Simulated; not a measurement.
System: chlorine atom, Cl, net charge 0, doublet state.

Basis-set convergence of Hartree-Fock and CCSD(T) correlation energies (hartree) with the program. Valence correlation only, unless marked. Open shells are spin-unrestricted. No spin-orbit coupling. No relativistic terms.

```tsv
basis	functions	E(HF)	E(corr, CCSD(T))
aug-cc-pV(D+d)Z	32	-459.47306	-0.14502
aug-cc-pV(T+d)Z	55	-459.48609	-0.19177
aug-cc-pV(Q+d)Z	89	-459.48924	-0.20665
```

Extrapolating the two largest sets (X = 3 and 4) as X^-3: E(corr) = (64·(-0.20665) - 27·(-0.19177))/37 = -0.2175 Eh, an estimate of the basis-set limit. The largest set recovers 95.0 % of it, the smallest 66.7 %.
